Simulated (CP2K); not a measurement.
# PBE/TZV2P-MOLOPT-PBE-GTH (core potential) run of C2HClF2 (SMILES FC(F)=CCl)

What is the energy change on altering one bond length of C2HClF2 at PBE/TZV2P-MOLOPT-PBE-GTH (core potential)? 

The results are computed with CP2K 2026.2.

## Step 1: The system as given

C2HClF2 has 6 atoms, charge 0, and is taken as a singlet. SMILES: `FC(F)=CCl`. The coordinates come from a PBE0-D4/def2-TZVP relaxation.

Bond lengths: F1–C2 1.312 Å, C2–F3 1.305 Å, C2–C4 1.321 Å, C4–Cl5 1.706 Å, C4–H6 1.079 Å. Angles: F1–C2–F3 111.1°, F1–C2–C4 123.1°, F3–C2–C4 125.8°, C2–C4–Cl5 122.3°, C2–C4–H6 120.1°, Cl5–C4–H6 117.5°.

## Step 2: A single-point energy at PBE/TZV2P-MOLOPT-PBE-GTH (core potential)

calc.inp reads:

```
&GLOBAL
   PROJECT_NAME calc
   RUN_TYPE ENERGY
   PRINT_LEVEL MEDIUM
&END GLOBAL

&FORCE_EVAL
   METHOD QUICKSTEP
   &DFT
      BASIS_SET_FILE_NAME BASIS_MOLOPT_UZH
      POTENTIAL_FILE_NAME POTENTIAL_UZH
      CHARGE 0
      MULTIPLICITY 1
      &QS
         METHOD GPW
         EPS_DEFAULT 1.0E-10
      &END QS
      &MGRID
         CUTOFF 400
         REL_CUTOFF 50
         NGRIDS 4
      &END MGRID
      &POISSON
         PERIODIC NONE
         POISSON_SOLVER MULTIPOLE
      &END POISSON
      &SCF
         SCF_GUESS ATOMIC
         EPS_SCF 1.0E-06
         MAX_SCF 80
         ADDED_MOS 5
         &DIAGONALIZATION
            ALGORITHM STANDARD
         &END DIAGONALIZATION
         &MIXING
            METHOD DIRECT_P_MIXING
            ALPHA 0.4
         &END MIXING
      &END SCF
      &XC
         &XC_FUNCTIONAL PBE
         &END XC_FUNCTIONAL
      &END XC
      &PRINT
         &MOMENTS
            PERIODIC F
            REFERENCE COM
            MAX_MOMENT 1
         &END MOMENTS
         &MO ON
            ENERGIES T
            OCCUPATION_NUMBERS T
            NDIGITS 6
            &EACH
               QS_SCF 0
            &END EACH
            ADD_LAST NUMERIC
         &END MO
         &HIRSHFELD OFF
         &END HIRSHFELD
      &END PRINT
   &END DFT
   &SUBSYS
      &CELL
         ABC [angstrom] 8.9 10.1 9.9
         PERIODIC NONE
      &END CELL
      &COORD
         F      0.901010    -0.810380     1.342040
         C      0.267650    -0.562200     0.220370
         F      0.192510    -1.632620    -0.522730
         C     -0.218360     0.626770    -0.086550
         Cl    -1.039010     0.926430    -1.552100
         H     -0.103800     1.452000     0.598970
      &END COORD
      &TOPOLOGY
         &CENTER_COORDINATES
         &END CENTER_COORDINATES
      &END TOPOLOGY
      &KIND F
         BASIS_SET TZV2P-MOLOPT-PBE-GTH-q7
         POTENTIAL GTH-PBE-q7
      &END KIND
      &KIND C
         BASIS_SET TZV2P-MOLOPT-PBE-GTH-q4
         POTENTIAL GTH-PBE-q4
      &END KIND
      &KIND Cl
         BASIS_SET TZV2P-MOLOPT-PBE-GTH-q7
         POTENTIAL GTH-PBE-q7
      &END KIND
      &KIND H
         BASIS_SET TZV2P-MOLOPT-PBE-GTH-q1
         POTENTIAL GTH-PBE-q1
      &END KIND
   &END SUBSYS
&END FORCE_EVAL
```

Command:

```console
$ OMP_NUM_THREADS=1 cp2k.psmp -i calc.inp -o calc.out
```

The program printed, shortened:

```text
CP2K| version string:                                       CP2K version 2026.2
[...]
 GLOBAL| Method name                                                        CP2K
[...]
 GLOBAL| Run type                                                         ENERGY
[...]
 DFT| Spin restricted Kohn-Sham (RKS) calculation                            RKS
 DFT| Multiplicity                                                             1
[...]
 DFT| Charge                                                                   0
[...]
 FUNCTIONAL| PBE:
 QS| Method:                                                                 GPW
[...]
 QS| Density cutoff [a.u.]:                                                200.0
[...]
 QS| Relative density cutoff [a.u.]:                                        25.0
[...]
                             - Atoms:                                          6
[...]
                             - Spherical basis functions:                    159
[...]
 Number of electrons:                                                         30
[...]
     1 P_Mix/Diag. 0.40E+00    1.0     0.78587699       -75.4677021556 -7.55E+01
[...]
    15 DIIS/Diag.  0.15E-05    1.1     0.00000054       -75.3973085453 -2.56E-12
  *** SCF run converged in    15 steps ***
[...]
  Overlap energy of the core charge distribution:               0.00000165552625
  Self energy of the core charge distribution:               -190.47797147259834
  Core Hamiltonian energy:                                     52.85476439191861
  Hartree energy:                                              78.27604429422317
  Exchange-correlation energy:                                -16.05014741439925
  Total energy:                                               -75.39730854532959
[...]
                     Mulliken Population Analysis
 #  Atom  Element  Kind  Atomic population                           Net charge
       1     F        1          7.269238                             -0.269238
       2     C        2          3.428884                              0.571116
       3     F        1          7.259934                             -0.259934
       4     C        2          3.803237                              0.196763
       5     Cl       3          7.264290                             -0.264290
       6     H        4          0.974417                              0.025583
 # Total charge                             30.000000                 -0.000000
[...]
  Dipole moment [Debye]
    X=  0.1787911E+00 Y=  0.6250095E+00 Z=  0.6909144E+00  Total=      0.9486653
 ENERGY| Total FORCE_EVAL ( QS ) energy [hartree]            -75.397308545329594
[...]
```

Wall time 19 s (1 thread of Arm Neoverse V1, shared host); peak memory 0.69 GiB.

## Step 3: The distorted shape, same level

molecule.xyz reads:

```xyz
6

F      0.973904    -0.988707     1.388073
C      0.340544    -0.740527     0.266403
F      0.265404    -1.810947    -0.476697
C     -0.218360     0.626770    -0.086550
Cl    -1.039010     0.926430    -1.552100
H     -0.103800     1.452000     0.598970
```

gas.inp reads:

```
&FORCE_EVAL
  METHOD Quickstep
  &DFT
    BASIS_SET_FILE_NAME BASIS_MOLOPT_UZH
    POTENTIAL_FILE_NAME POTENTIAL_UZH
    CHARGE 0
    MULTIPLICITY 1
    ! Quickstep
    &QS
      METHOD GPW
      EPS_DEFAULT 1.0E-10
    &END QS
    ! plane-wave cutoff in Ry
    &MGRID
      CUTOFF 400
      REL_CUTOFF 50
      NGRIDS 4
    &END MGRID
    &POISSON
      PERIODIC NONE
      POISSON_SOLVER MULTIPOLE
    &END POISSON
    &SCF
      SCF_GUESS ATOMIC
      EPS_SCF 1.0E-06
      MAX_SCF 100
      ADDED_MOS 10
      &DIAGONALIZATION
        ALGORITHM STANDARD
      &END DIAGONALIZATION
      &MIXING
        METHOD DIRECT_P_MIXING
        ALPHA 0.4
      &END MIXING
    &END SCF
    ! functional
    &XC
      &XC_FUNCTIONAL PBE
      &END XC_FUNCTIONAL
    &END XC
    ! extra output
    &PRINT
      &MOMENTS
        PERIODIC F
        REFERENCE COM
        MAX_MOMENT 1
      &END MOMENTS
      &MO ON
        ENERGIES T
        OCCUPATION_NUMBERS T
        NDIGITS 6
        &EACH
          QS_SCF 0
        &END EACH
        ADD_LAST NUMERIC
      &END MO
      &HIRSHFELD OFF
      &END HIRSHFELD
    &END PRINT
  &END DFT
  ! structure
  &SUBSYS
    ! box in angstrom
    &CELL
      ABC [angstrom] 9 10.3 9.9
      PERIODIC NONE
    &END CELL
    &TOPOLOGY
      COORD_FILE_NAME molecule.xyz
      COORD_FILE_FORMAT XYZ
      &CENTER_COORDINATES
      &END CENTER_COORDINATES
    &END TOPOLOGY
    &KIND F
      BASIS_SET TZV2P-MOLOPT-PBE-GTH-q7
      POTENTIAL GTH-PBE-q7
    &END KIND
    &KIND C
      BASIS_SET TZV2P-MOLOPT-PBE-GTH-q4
      POTENTIAL GTH-PBE-q4
    &END KIND
    &KIND Cl
      BASIS_SET TZV2P-MOLOPT-PBE-GTH-q7
      POTENTIAL GTH-PBE-q7
    &END KIND
    &KIND H
      BASIS_SET TZV2P-MOLOPT-PBE-GTH-q1
      POTENTIAL GTH-PBE-q1
    &END KIND
  &END SUBSYS
&END FORCE_EVAL

&GLOBAL
  PROJECT_NAME gas
  RUN_TYPE ENERGY
  PRINT_LEVEL MEDIUM
&END GLOBAL
```

Command:

```console
$ OMP_NUM_THREADS=1 cp2k.psmp -i gas.inp -o gas.out
```

The program printed, shortened:

```text
CP2K| version string:                                       CP2K version 2026.2
[...]
 GLOBAL| Method name                                                        CP2K
[...]
 GLOBAL| Run type                                                         ENERGY
[...]
 DFT| Spin restricted Kohn-Sham (RKS) calculation                            RKS
 DFT| Multiplicity                                                             1
[...]
 DFT| Charge                                                                   0
[...]
 FUNCTIONAL| PBE:
 QS| Method:                                                                 GPW
[...]
 QS| Density cutoff [a.u.]:                                                200.0
[...]
 QS| Relative density cutoff [a.u.]:                                        25.0
[...]
                             - Atoms:                                          6
[...]
                             - Spherical basis functions:                    159
[...]
 Number of electrons:                                                         30
[...]
     1 P_Mix/Diag. 0.40E+00    1.1     0.78278578       -75.4177409748 -7.54E+01
[...]
    16 DIIS/Diag.  0.20E-05    1.2     0.00000084       -75.3732851374 -2.84E-11
  *** SCF run converged in    16 steps ***
[...]
  Overlap energy of the core charge distribution:               0.00000047158482
  Self energy of the core charge distribution:               -190.47797147259834
  Core Hamiltonian energy:                                     52.47340307616788
  Hartree energy:                                              78.57061379358045
  Exchange-correlation energy:                                -15.93933100611753
  Total energy:                                               -75.37328513738269
[...]
  Dipole moment [Debye]
    X=  0.2221321E+00 Y=  0.4173840E+00 Z=  0.6643055E+00  Total=      0.8153857
 ENERGY| Total FORCE_EVAL ( QS ) energy [hartree]            -75.373285137382695
[...]
```

It took 20 s on 1 thread of Arm Neoverse V1, shared host; peak memory 0.75 GiB.

## Step 4: What came out

Level: PBE/TZV2P-MOLOPT-PBE-GTH (core potential).

| quantity | value |
| --- | --- |
| first shape: total energy | -75.39731 Eh |
| first shape: dipole moment | 0.95 D |
| first shape: HOMO energy | -6.15 eV |
| first shape: LUMO energy | -0.89 eV |
| first shape: HOMO–LUMO gap | 5.26 eV |
| distorted shape: total energy | -75.37329 Eh |
| distorted shape: dipole moment | 0.82 D |
| distorted shape: HOMO energy | -5.65 eV |
| distorted shape: LUMO energy | -1.81 eV |
| distorted shape: HOMO–LUMO gap | 3.84 eV |
| energy change with the C2–C4 bond stretched from 1.321 to 1.519 Å | 0.654 eV |

With the C2–C4 bond stretched from 1.321 to 1.519 Å the energy rises by 0.65 eV (15.1 kcal/mol). The first shape isn't relaxed at this level, so the change isn't measured from a minimum.
